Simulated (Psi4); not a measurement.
# C3H4O (cyclopropanone) at CCSD/6-311+G(d,p), part 2 of 2

Psi4 1.11. The steps go on from the part before.

### Step 3. The doublet cation

File c3h4o.py:

```python
import psi4

psi4.set_memory('1600 MB')
psi4.set_num_threads(1)
psi4.set_output_file('run.log', False)

mol = psi4.geometry("""
1 2
O     -1.866360     0.508710     0.864370
C     -0.817550     0.222830     0.378650
C      0.531030     0.648400     0.010540
C      0.011210    -0.796200    -0.261680
H      0.656030     1.307070    -0.842670
H      1.269970     0.777560     0.794590
H     -0.199200    -1.069440    -1.290510
H      0.414850    -1.598930     0.346710
symmetry c1
""")

options = {'basis': '6-311+G**', 'reference': 'uhf', 'puream': True, 'e_convergence': 1e-09, 'd_convergence': 1e-08, 'scf_type': 'pk', 'num_frozen_docc': 4, 'maxiter': 100}
psi4.set_options(options)

energy_value = psi4.energy('ccsd')
print('E =', round(energy_value, 9))
```

The run is started by

```
$ python c3h4o.py
```

run.log:

```text
h
    h
    h

    -----------------------------------------------------------------------

    Memory:     1.5 GiB
    Threads:    1
                ecpint, einsums, f̶o̶r̶t̶e̶, gauxc, gcp, g̶d̶m̶a̶, geometric, g̶p̶u̶_̶d̶f̶c̶c̶,
                i̶n̶t̶e̶g̶r̶a̶t̶o̶r̶x̶x̶, i̶p̶i̶, libefp, m̶d̶i̶, m̶p̶2̶d̶, m̶r̶c̶c̶, ooo,
                o̶p̶e̶n̶f̶e̶r̶m̶i̶o̶n̶p̶s̶i̶4̶, pcmsolver, p̶s̶i̶4̶f̶o̶c̶k̶c̶i̶, p̶s̶i̶x̶a̶s̶,
                p̶y̶e̶i̶n̶s̶u̶m̶s̶, r̶e̶s̶p̶, s̶i̶m̶i̶n̶t̶, s̶n̶s̶m̶p̶2̶,
                v̶2̶r̶d̶m̶_̶c̶a̶s̶s̶c̶f̶

   => Loading Basis Set <=

    Name: 6-311+G**
    Role: ORBITAL
    Keyword: BASIS

         ---------------------------------------------------------
                                   SCF
                              UHF Reference
                        1 Threads,   1525 MiB Core
         ---------------------------------------------------------

  ==> Geometry <==

    Molecular point group: c1
    Full point group: C1

    Geometry (in Angstrom), charge = 1, multiplicity = 2:

       Center              X                  Y                   Z               Mass
    ------------   -----------------  -----------------  -----------------  -----------------
         O           -1.313090775794     0.357908714035     0.608132756038    15.994914619570
         C           -0.264280775794     0.072028714035     0.122412756038    12.000000000000
         C            1.084299224206     0.497598714035    -0.245697243962    12.000000000000
[... 4 lines of this table left out ...]
         H            0.968119224206    -1.749731285965     0.090472756038     1.007825032230

  Running in c1 symmetry.

  Rotational constants: A =      0.68576  B =      0.25098  C =      0.19828 [cm^-1]
  Rotational constants: A =  20558.66299  B =   7524.31462  C =   5944.21299 [MHz]
  Nuclear repulsion =  109.322715328059800

  Charge       = 1
  Multiplicity = 2
  Electrons    = 29
  Nalpha       = 15
  Nbeta        = 14

  ==> Algorithm <==

  SCF Algorithm Type is PK.
  DIIS enabled.
  MOM disabled.
  Fractional occupation disabled.
  Guess Type is SAD.
  Energy threshold   = 1.00e-09
  Density threshold  = 1.00e-08
  Integral threshold = 1.00e-12

  ==> Primary Basis <==

  Basis Set: 6-311+G**
    Blend: 6-311+G**
    Number of shells: 56
    Number of basis functions: 112
    Number of Cartesian functions: 116
    Spherical Harmonics?: true
    Max angular momentum: 2

  ==> Integral Setup <==

  Using in-core PK algorithm.
   Calculation information:
      Number of atoms:                   8
      Number of AO shells:              56
      Number of primitives:            100
      Number of atomic orbitals:       116
      Number of basis functions:       112

      Integral cutoff                 1.00e-12
      Number of threads:                 1

  Performing in-core PK
  Using 40049912 doubles for integral storage.
  We computed 1223095 shell quartets total.
  Whereas there are 1274406 unique shell quartets.

  ==> DiskJK: Disk-Based J/K Matrices <==

    J tasked:                  Yes
    K tasked:                  Yes
    wK tasked:                  No
    Memory [MiB]:             1144
    Schwarz Cutoff:          1E-12

  Minimum eigenvalue in the overlap matrix is 8.2365944904E-05.
  Reciprocal condition number of the overlap matrix is 8.9396032500E-06.
    Using symmetric orthogonalization.

  ==> Pre-Iterations <==

  SCF Guess: Superposition of Atomic Densities via on-the-fly atomic UHF (no occupation information).

   -------------------------
    Irrep   Nso     Nmo
   -------------------------
     A        112     112
   -------------------------
    Total     112     112
   -------------------------

  ==> Iterations <==

                        Total Energy        Delta E     RMS |[F,P]|

   @UHF iter SAD:  -190.17352079874900   -1.90174e+02   0.00000e+00
   @UHF iter   1:  -190.35147414162398   -1.77953e-01   3.41294e-03 ADIIS/DIIS
   @UHF iter   2:  -190.42750354096219   -7.60294e-02   2.10045e-03 ADIIS/DIIS
   @UHF iter   3:  -190.44876425822821   -2.12607e-02   7.31940e-04 ADIIS/DIIS
   @UHF iter   4:  -190.45562118387761   -6.85693e-03   4.25047e-04 ADIIS/DIIS
   @UHF iter   5:  -190.45904663424994   -3.42545e-03   2.74117e-04 ADIIS/DIIS
   @UHF iter   6:  -190.46304918223612   -4.00255e-03   1.71084e-04 ADIIS/DIIS
   @UHF iter   7:  -190.46494872058645   -1.89954e-03   5.17734e-05 DIIS
   @UHF iter   8:  -190.46501521771523   -6.64971e-05   2.31124e-05 DIIS
   @UHF iter   9:  -190.46503422436371   -1.90066e-05   1.06217e-05 DIIS
   @UHF iter  10:  -190.46503751212859   -3.28776e-06   6.09300e-06 DIIS
   @UHF iter  11:  -190.46503919129512   -1.67917e-06   3.47646e-06 DIIS
   @UHF iter  12:  -190.46503968655287   -4.95258e-07   2.02335e-06 DIIS
   @UHF iter  13:  -190.46503984898965   -1.62437e-07   1.31267e-06 DIIS
   @UHF iter  14:  -190.46503990341529   -5.44256e-08   3.10452e-07 DIIS
   @UHF iter  15:  -190.46503990638442   -2.96913e-09   1.02529e-07 DIIS
   @UHF iter  16:  -190.46503990661751   -2.33086e-10   5.91455e-08 DIIS
   @UHF iter  17:  -190.46503990670570   -8.81926e-11   1.02915e-08 DIIS
   @UHF iter  18:  -190.46503990670783   -2.13163e-12   2.52186e-09 DIIS
  Energy and wave function converged.

  ==> Post-Iterations <==

   @Spin Contamination Metric:   4.346456819E-02
   @S^2 Expected:                7.500000000E-01
   @S^2 Observed:                7.934645682E-01
   @S   Expected:                5.000000000E-01
   @S   Observed:                5.000000000E-01

    Orbital Energies [Eh]
    ---------------------

    Alpha Occupied:

       1A    -20.987761     2A    -11.648093     3A    -11.523640
       4A    -11.523111     5A     -1.815332     6A     -1.445623
       7A     -1.132978     8A     -1.081737     9A     -1.012732
      10A     -0.979099    11A     -0.958665    12A     -0.878170
      13A     -0.786994    14A     -0.730670    15A     -0.727663

    Alpha Virtual:

      16A     -0.152140    17A     -0.089134    18A     -0.069848
      19A     -0.060283    20A     -0.059684    21A     -0.025699
      22A     -0.018636    23A     -0.016347    24A     -0.012408
[... 28 lines of this table left out ...]
     109A     24.750578   110A     24.781174   111A     24.919454
     112A     51.291166

    Beta Occupied:

       1A    -20.945547     2A    -11.656024     3A    -11.518502
       4A    -11.517919     5A     -1.708156     6A     -1.415151
       7A     -1.100102     8A     -1.035218     9A     -0.956176
      10A     -0.939093    11A     -0.832695    12A     -0.803934
      13A     -0.784239    14A     -0.716203

    Beta Virtual:

      15A     -0.229860    16A     -0.150680    17A     -0.088071
      18A     -0.066769    19A     -0.059685    20A     -0.058593
      21A     -0.025739    22A     -0.018440    23A     -0.016186
[... 29 lines of this table left out ...]
     111A     24.916317   112A     51.315286

    Final Occupation by Irrep:
              A
    DOCC [    14 ]
    SOCC [     1 ]
    NA   [    15 ]
    NB   [    14 ]

  @UHF Final Energy:  -190.46503990670783

   => Energetics <=

    Nuclear Repulsion Energy =            109.3227153280598003
    One-Electron Energy =                -466.4142841135619051
    Two-Electron Energy =                 166.6265288787942609
    Total Energy =                       -190.4650399067078297

  UHF NO Occupations:
  HONO-2 :   13  A 1.9919506
  HONO-1 :   14  A 1.9892588
  HONO-0 :   15  A 1.0000000
  LUNO+0 :   16  A 0.0107412
  LUNO+1 :   17  A 0.0080494
  LUNO+2 :   18  A 0.0014577
  LUNO+3 :   19  A 0.0009855

Computation Completed

Properties will be evaluated at   0.000000,   0.000000,   0.000000 [a0]

Properties computed using the SCF density matrix

 Multipole Moments:

 ------------------------------------------------------------------------------------
     Multipole            Electronic (a.u.)      Nuclear  (a.u.)        Total (a.u.)
 ------------------------------------------------------------------------------------

 L = 1.  Multiply by 2.5417464519 to convert [e a0] to [Debye]
 Dipole X            :         -3.2233439            4.0761142            0.8527703
 Dipole Y            :          0.8785658           -1.1110051           -0.2324393
 Dipole Z            :          1.4928604           -1.8877935           -0.3949331
 Magnitude           :                                                    0.9680999

 ------------------------------------------------------------------------------------

	total time  =          5 seconds =       0.08 minutes
 MINTS: Wrapper to libmints.

   Calculation information:
      Number of threads:                 1
      Number of atoms:                   8
      Number of AO shells:              56
      Number of SO shells:              56
      Number of primitives:            100
      Number of atomic orbitals:       116
      Number of basis functions:       112

      Number of irreps:                  1
      Integral cutoff                 1.00e-12
      Number of functions per irrep: [ 112 ]

 OEINTS: Overlap, kinetic, potential, dipole, and quadrupole integrals
         stored in file 35.

      Computing two-electron integrals...done
      Computed 19333020 non-zero two-electron integrals.
        Stored in file 33.

	Wfn Parameters:
	--------------------
	Wavefunction         = CCSD
	Number of irreps     = 1
	Number of MOs        = 112
	Number of active MOs = 108
	AO-Basis             = NONE
	Semicanonical        = false
	Reference            = UHF
	Print Level          = 1

	IRREP	# MOs	# FZDC	# DOCC	# SOCC	# VIRT	# FZVR
	-----	-----	------	------	------	------	------
	 A	   112	    4	    10	    1	    97	    0
	Transforming integrals...
	IWL integrals will be deleted.
	(OO|OO)...
	Presorting SO-basis two-electron integrals.
	Sorting File: SO Ints (nn|nn) nbuckets = 1
	Constructing frozen core operators
	Starting AA/AB first half-transformation.
	Sorting AA/AB half-transformed integrals.
	Starting BB first half-transformation.
	Sorting BB half-transformed integrals.
	First half integral transformation complete.
	Starting AA second half-transformation.
	Starting AB second half-transformation.
	Starting BB second half-transformation.
	Two-electron integral transformation complete.
	(OO|OV)...
	Starting AA second half-transformation.
	Starting AB second half-transformation.
	Starting BB second half-transformation.
	Two-electron integral transformation complete.
	(OO|VV)...
	Starting AA second half-transformation.
	Starting AB second half-transformation.
	Starting BB second half-transformation.
	Two-electron integral transformation complete.
	(OV|OO)...
	Starting AA/AB first half-transformation.
	Sorting AA/AB half-transformed integrals.
	Starting BB first half-transformation.
	Sorting BB half-transformed integrals.
	First half integral transformation complete.
	Starting AA second half-transformation.
	Starting AB second half-transformation.
	Starting BB second half-transformation.
	Two-electron integral transformation complete.
	(OV|OV)...
	Starting AA second half-transformation.
	Starting AB second half-transformation.
	Starting BB second half-transformation.
	Two-electron integral transformation complete.
	(OV|VV)...
	Starting AA second half-transformation.
	Starting AB second half-transformation.
	Starting BB second half-transformation.
	Two-electron integral transformation complete.
	(VV|OO)...
	Starting AA/AB first half-transformation.
	Sorting AA/AB half-transformed integrals.
	Starting BB first half-transformation.
	Sorting BB half-transformed integrals.
	First half integral transformation complete.
	Starting AA second half-transformation.
	Starting AB second half-transformation.
	Starting BB second half-transformation.
	Two-electron integral transformation complete.
	(VV|OV)...
	Starting AA second half-transformation.
	Starting AB second half-transformation.
	Starting BB second half-transformation.
	Two-electron integral transformation complete.
	(VV|VV)...
	Starting AA second half-transformation.
	Starting AB second half-transformation.
	Starting BB second half-transformation.
	Two-electron integral transformation complete.
	Frozen core energy     =   -207.11679498379164

	Size of irrep 0 of <AB|CD> integrals:     21.678 (MW) /    173.427 (MB)
	Total:                                    21.678 (MW) /    173.427 (MB)

	Size of irrep 0 of <ab|cd> integrals:     22.591 (MW) /    180.728 (MB)
	Total:                                    22.591 (MW) /    180.728 (MB)

	Size of irrep 0 of <Ab|Cd> integrals:     90.364 (MW) /    722.912 (MB)
	Total:                                    90.364 (MW) /    722.912 (MB)

	Size of irrep 0 of <IA|BC> integrals:     10.039 (MW) /     80.315 (MB)
	Total:                                    10.039 (MW) /     80.315 (MB)

	Size of irrep 0 of <ia|bc> integrals:      9.412 (MW) /     75.295 (MB)
	Total:                                     9.412 (MW) /     75.295 (MB)

	Size of irrep 0 of <Ia|Bc> integrals:     10.247 (MW) /     81.980 (MB)
	Total:                                    10.247 (MW) /     81.980 (MB)

	Size of irrep 0 of <iA|bC> integrals:      9.221 (MW) /     73.767 (MB)
	Total:                                     9.221 (MW) /     73.767 (MB)

	Size of irrep 0 of tIjAb amplitudes:       1.046 (MW) /      8.365 (MB)
	Total:                                     1.046 (MW) /      8.365 (MB)

	Nuclear Rep. energy          =    109.32271532805980
	SCF energy                   =   -190.46503990670783
	One-electron energy          =   -163.50129159520361
	Two-electron (AA) energy     =     17.33005943617950
	Two-electron (BB) energy     =     13.80576752413996
	Two-electron (AB) energy     =     39.69450438390802
	Two-electron energy          =     70.83033134422749
	Reference energy             =   -190.46503990670794

	total time  =         23 seconds =       0.38 minutes
            **************************
            *                        *
            *        CCENERGY        *
            *                        *
            **************************

    Nuclear Rep. energy (wfn)     =  109.322715328059800
    SCF energy          (wfn)     = -190.465039906707830
    Reference energy    (file100) = -190.465039906707943

    Input parameters:
    -----------------
    Wave function   =     CCSD
    Reference wfn   =     UHF
    Brueckner       =     No
    Memory (Mbytes) =     1600.0
    Maxiter         =    100
    R_Convergence   =     1.0e-07
    E_Convergence   =     1.0e-09
    Restart         =     Yes
    DIIS            =     Yes
    AO Basis        =     NONE
    ABCD            =     NEW
    Cache Level     =     2
    Cache Type      =     LRU
    Print Level     =     1
    Num. of threads =     1
    # Amps to Print =     10
    Print MP2 Amps? =     No
    Analyze T2 Amps =     No
    Print Pair Ener =     No
    Local CC        =     No
    SCS-MP2         =     False
    SCSN-MP2        =     False
    SCS-CCSD        =     False

MP2 correlation energy -0.5694986812551891
                Solving CC Amplitude Equations
                ------------------------------
  Iter             Energy              RMS        T1Diag      D1Diag    New D1Diag    D2Diag
  ----     ---------------------    ---------   ----------  ----------  ----------   --------
     0        -0.569498681255189    0.000e+00    0.000000    0.000000    0.000000    0.000000
     1        -0.582645781583726    1.187e-01    0.022095    0.000000    0.000000    0.000000
     2        -0.604094754403763    4.414e-02    0.027322    0.000000    0.000000    0.000000
[... 18 lines of this table left out ...]
    21        -0.613408573694635    3.273e-09    0.052312    0.000000    0.000000    0.000000

    Iterations converged.

    Largest TIA Amplitudes:
              6   0        -0.0959021458
              7   0        -0.0528024393
              4  21        -0.0222493125
              6  29        -0.0201850489
              6   9         0.0162672661
              6  16        -0.0152818011
              4  13        -0.0146626523
             10  21        -0.0134438708
              4  19        -0.0124993515
             10  13        -0.0120836357

    Largest Tia Amplitudes:
              7   0         0.1696256480
              7  24         0.0558643314
              5   1        -0.0461737257
              6   1        -0.0339768680
              7  11         0.0262930012
              7  46         0.0255738112
              7  29         0.0233534174
              7  15         0.0230216548
              2   0         0.0201224621
              7   3         0.0140408928

    Largest TIJAB Amplitudes:
      9   8  26  13        -0.0117411380
     10   7  21   0        -0.0101713998
      9   8  13   0        -0.0100166568
      6   3  39   0        -0.0094790787
     10   9  25  13         0.0090359807
     10   7  19   0        -0.0086824912
     10   9  30  13        -0.0085311697
      6   5  24   0        -0.0083235789
     10   7  13   0        -0.0082799285
      6   4  21   0         0.0078244255

    Largest Tijab Amplitudes:
      7   6   1   0         0.0569822071
      7   5   1   0         0.0251826802
      9   7  27   0        -0.0159737756
      9   4  15   0        -0.0144500766
      7   5  24   1        -0.0142432281
      7   6  24   1        -0.0141680398
      7   6  16   0         0.0131512962
      9   8  26  15        -0.0121672479
      5   2   1   0        -0.0117887098
      7   6  19   0         0.0114110329

    Largest TIjAb Amplitudes:
      7   7   0   0        -0.0528617248
      6   7   0   0        -0.0489361861
      6   6   0   1        -0.0445814704
      6   5   0   1        -0.0442371158
      7   6   0   1        -0.0439521134
      9   9  13  15        -0.0382998488
      4   7  21   0        -0.0268044889
     10   7  21   0        -0.0254168023
      6   7   0  24        -0.0230834292
     10   7  28   0        -0.0214918680

    SCF energy       (wfn)                    = -190.465039906707830
    Reference energy (file100)                = -190.465039906707943

    Opposite-spin MP2 correlation energy      =   -0.424290582258197
    Same-spin MP2 correlation energy          =   -0.145208098996992
    Singles MP2 correlation energy            =   -0.000000000000000
    MP2 correlation energy                    =   -0.569498681255189
      * MP2 total energy                      = -191.034538587963141

    Opposite-spin CCSD correlation energy     =   -0.477668376044546
    Same-spin CCSD correlation energy         =   -0.135740197650088
    Singles CCSD correlation energy           =   -0.000000000000000
    CCSD correlation energy                   =   -0.613408573694635
      * CCSD total energy                     = -191.078448480402585
```

The script printed:

```text
E = -191.07844848
```

It took 3.5 min on 1 thread of Intel Xeon 6975P-C (Granite Rapids), shared host; peak memory 1.6 GiB.

### Step 4. What came out

The summary covers parts 1 to 2.

Level: CCSD/6-311+G**, 4 core orbitals frozen.

| quantity | value |
| --- | --- |
| singlet C3H4O: total energy | -191.42088 Eh |
| singlet C3H4O: HOMO energy (Hartree–Fock orbitals) | -10.62 eV |
| singlet C3H4O: LUMO energy (Hartree–Fock orbitals) | 1.83 eV |
| singlet C3H4O: HOMO–LUMO gap (Hartree–Fock orbitals) | 12.45 eV |
| singlet C3H4O: correlation energy (4 core orbitals frozen) | -643.8 mEh |
| singlet C3H4O: T1 diagnostic | 0.015 |
| doublet cation: total energy | -191.07845 Eh |
| doublet cation: HOMO energy (Hartree–Fock orbitals) (highest over α and β) | -19.49 eV |
| doublet cation: LUMO energy (Hartree–Fock orbitals) (lowest over α and β) | -6.25 eV |
| doublet cation: correlation energy (4 core orbitals frozen) | -613.4 mEh |
| doublet cation: ⟨S²⟩ of the reference determinant | 0.793 |
| doublet cation: T1 diagnostic | 0.052 |
| vertical ionisation energy (to the doublet cation) | 9.318 eV |

**Reading.** Removing an electron at fixed nuclei costs 9.32 eV (215 kcal/mol). The T1 diagnostic (doublet cation) of 0.052 is above the customary mark for such species, so a single reference may not serve.
